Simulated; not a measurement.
## Counterpoise correction, worked out

The pair of CH₃F (SMILES CF, atoms 1–5) and CH₃Cl (SMILES CCl, atoms 6–10), both closed shells, in one local arrangement (a lower one may exist), relaxed at PBE0-D4/def2-TZVP:

| atom | x (Å) | y (Å) | z (Å) |
| --- | --- | --- | --- |
| C1 | -0.3073 | 0.0034 | -1.9787 |
| F2 | 0.4139 | -0.9685 | -1.3097 |
| H3 | 0.3467 | 0.4853 | -2.7083 |
| H4 | -0.6681 | 0.7347 | -1.2538 |
| H5 | -1.1485 | -0.4718 | -2.4872 |
| C6 | 0.3562 | -0.0788 | 1.9758 |
| Cl7 | -0.6305 | 1.3590 | 1.6283 |
| H8 | -0.1923 | -0.7086 | 2.6721 |
| H9 | 1.2929 | 0.2496 | 2.4199 |
| H10 | 0.5369 | -0.6042 | 1.0417 |

Computed with an electronic-structure code (basis: def2-TZVPPD); correlated methods freeze the cores.

CCSD(T) total energies in eV:

| system | geometry | basis functions | energy |
| --- | --- | --- | --- |
| pair | pair | all | -17391.78398 |
| CH₃F | as in the pair | all (partner as ghosts) | -3797.85080 |
| CH₃Cl | as in the pair | all (partner as ghosts) | -13593.83881 |
| CH₃F | as in the pair | its own | -3797.84178 |
| CH₃Cl | as in the pair | its own | -13593.82676 |
| CH₃F | free (PBE0-D4 minimum) | its own | -3797.83987 |
| CH₃Cl | free (PBE0-D4 minimum) | its own | -13593.82586 |

(1) Work out the interaction energy with and without the counterpoise correction, the superposition error, and the binding energy from the relaxed fragments.

The T1 diagnostic stays at or below 0.011.

Answers

(1) Without correction: -17391.78398 − (-3797.84178) − (-13593.82676) = -0.11544 eV.
With correction (each fragment in the whole basis): -17391.78398 − (-3797.85080) − (-13593.83881) = -0.09437 eV = -2.18 kcal/mol.
The superposition error is the difference, 0.02107 eV, 18 % of the uncorrected value: each fragment borrows its partner's functions.
Deformation from the free shapes: -0.00191 eV for CH₃F and -0.00090 eV for CH₃Cl (a small negative value is possible, since the free shapes are minima of another method).
Binding energy from relaxed fragments: -0.09437 + (-0.00191) + (-0.00090) = -0.09718 eV = -2.24 kcal/mol (electronic, without zero-point energy; negative means bound). For comparison, the corrected interaction energy by CCSD(T) at an estimated basis limit (MP2 extrapolated from triple and quadruple zeta, plus CCSD(T) − MP2 in triple zeta) is -0.107 eV; triple zeta with the correction binds less.

For scale, one of the runs: CCSD(T)/def2-TZVPPD, 267 basis functions, launched by `dft run in.yaml --threads 4 --pin off --events-out ev --progress --plain --max-ram 9574MiB`. Hardware: 4 CPU threads of an AMD EPYC 9B14, shared host. Wall time 94 s; peak host memory 6.8 GiB.
